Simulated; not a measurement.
A nudged elastic band was laid between two geometries of AlH$_{6}$NO (9 atoms, charge 0, multiplicity 1).

These are results of RKS BLYP-D4/def2-SVP, not measurements.

```
movable images  : 5
climbing image  : yes
spring          : 5.0 eV/Å²
optimiser       : quadratic models (default)
start path      : through a guess of the saddle point
force threshold : 0.05 eV/Å
iteration limit : 60
end points      : relaxed
```

Image 0:

```xyz
9
Properties=species:S:1:pos:R:3
Al -0.190 -0.028 0.111
H -0.207 -1.106 1.294
N 1.541 0.374 -0.534
H 2.341 -0.206 -0.253
H 1.689 0.632 -1.518
H -1.385 0.177 -0.921
O 0.109 1.749 1.032
H 1.033 1.623 0.556
H 0.256 1.751 1.999
```

Image 6:

```xyz
9
Properties=species:S:1:pos:R:3
Al 0.118 0.599 -0.632
H -0.226 -0.031 3.317
N 1.737 0.140 -1.228
H 1.888 -0.534 -1.985
H 2.640 0.482 -0.891
H -1.184 -0.019 -1.276
O -0.109 1.723 0.659
H 0.594 2.206 1.123
H -0.271 0.402 2.682
```

Question: Which bonds break or form, and what moves?

Answer: Bonds broken: Al1–H2, O7–H9. Bonds formed: H2–H9. AlH6NO becomes AlH4NO + H2.

Question: Give the energies along the band, and the barrier.

Answer: The run converged. The highest image is number 2 of 0 to 6, 0.69 eV above the first end and 0.98 eV above the last; the last end lies 0.29 eV below the first. The profile has 2 maxima (images 2, 4) with wells between them (image 3): this band takes more than one step, which may be the mechanism or a detour left from its start path. A vibrational analysis at the climbing image gives one clearly imaginary mode, 1078i cm⁻¹: a first-order saddle point. The orbitals stay closed-shell, which can raise the energy where a bond breaks towards radicals; this wasn't checked here.

```tsv
image	path coordinate (Å)	energy (eV)	Al1–H2 (Å)	O7–H9 (Å)	H2–H9 (Å)
0	0.00	0.00	1.60	0.98	2.98
1	1.11	0.17	1.62	0.98	2.25
2	2.23	0.69	1.80	1.22	1.10
3	3.98	-0.27	3.43	2.47	0.77
4	5.73	0.01	2.61	2.61	0.77
5	7.49	-0.26	2.96	2.59	0.77
6	9.24	-0.29	4.01	2.42	0.77
```

Question: What is the geometry of the highest image?

Answer: 
```xyz
9
Properties=species:S:1:pos:R:3
Al 0.010 0.383 -0.100
H -0.163 -0.418 1.508
N 1.619 0.141 -0.856
H 2.523 0.065 -0.382
H 1.730 -0.150 -1.831
H -1.302 0.302 -0.979
O -0.001 1.761 1.227
H 0.828 2.235 1.444
H -0.057 0.650 1.737
```

Time of the run: 8.8 min on 1 thread of Arm Neoverse N1 (shared host), peak memory 0.14 GiB.
